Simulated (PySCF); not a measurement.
Simulated C 1s region for `CCC(=O)NC` (N-methylpropionamide), binding energy against the vacuum level.

Every computed line was given a Gaussian of 0.4 eV full width at half maximum and an area set by the number of equivalent atoms; the highest printed point is 100. Theory: delta-SCF UKS SCAN, pcX-2 on the ionised atom, pcseg-1 elsewhere, spin-free X2C in PySCF.

```tsv
binding energy (eV)	intensity
289.9	0
290.0	2
290.1	9
290.2	27
290.3	57
290.4	87
290.5	100
290.6	99
290.7	99
290.8	100
290.9	86
291.0	56
291.1	27
291.2	9
291.3	4
291.4	9
291.5	26
291.6	55
291.7	83
291.8	87
291.9	65
292.0	34
292.1	13
292.2	3
292.3	1
292.4	0
292.5	0
292.6	0
292.7	0
292.8	1
292.9	3
293.0	12
293.1	32
293.2	63
293.3	86
293.4	84
293.5	58
293.6	28
293.7	10
293.8	2
293.9	0
```

Q: Count the maxima, the lines and the sites behind this envelope.

A: The curve has 4 maxima (at 290.5, 290.8, 291.8 and 293.3 eV). Under it lie 4 lines from 4 inequivalent carbon sites.

Q: Decompose the envelope and assign each component. Numbering: `[CH3:1][CH2:2][C:3](=[O:4])[NH:5][CH3:6]`.

A: 
```tsv
position (eV)	relative area	line	atoms	environment
290.46	1	C 1s	C1	methyl carbon
290.83	1	C 1s	C2	sp3 carbon next to a carbonyl
291.77	1	C 1s	C6	N-methyl carbon
293.34	1	C 1s	C3	amide carbonyl carbon
```

The listed C 1s values span 2.88 eV, from C1 (bonded to C and 3 H) to C3 (bonded to O (double bond), N and C). The widest gap between neighbouring values is 1.57 eV, between 291.77 and 293.34 eV.

The curve has no shake-up lines and no vibrational structure. Geometry: GFN2-xTB, one conformer, isolated molecule.

Conformer computed: `[CH3:1][CH2:2][C:3](=[O:4])[NH:5][CH3:6]`: C1–C2–C3–O4 0°, C2–C3–N5–C6 180°.

The PySCF run behind this (15 atoms in its input) took 54 s of wall time on one thread (processor not recorded).
